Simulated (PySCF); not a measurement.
**The first ionisation energy along the alkali metals**

Calculated with PySCF 2.14 from differences of total energies of unrestricted determinants, without spin-orbit coupling. Values in eV. The last column holds reference values (NIST; (s) semi-empirical, (t) theoretical, else measured). Unmarked ones compare directly (S terms, centres of terms, or small fine structure); those marked * lie between the lowest fine-structure levels and include a spin-orbit shift.

```tsv
element	configurations	UHF	LDA	PBE	PBE0	r2SCAN	reference
Li (aug-cc-pVTZ-DK, spin-free X2C)	[He] 2s1 → 1s2	5.343	5.468	5.584	5.568	5.384	5.392
Rb (aug-cc-pVTZ-X2C, spin-free X2C)	[Kr] 5s1 → [Kr]	3.803	4.397	4.285	4.204	4.079	4.177
Cs (aug-cc-pVTZ-X2C, spin-free X2C)	[Xe] 6s1 → [Xe]	3.479	4.101	3.975	3.892	3.767	3.894
Fr (aug-cc-pVTZ-X2C, spin-free X2C)	[Rn] 7s1 → [Rn]	3.576	4.271	4.127	4.039	3.924	4.073
```

Problem. Fill in the row of K (aug-cc-pVTZ-X2C, spin-free X2C) ([Ar] 4s1 → [Ar]).

Solution. UHF 4.023; LDA 4.526; PBE 4.454; PBE0 4.386; r2SCAN 4.256; reference 4.341 (eV).
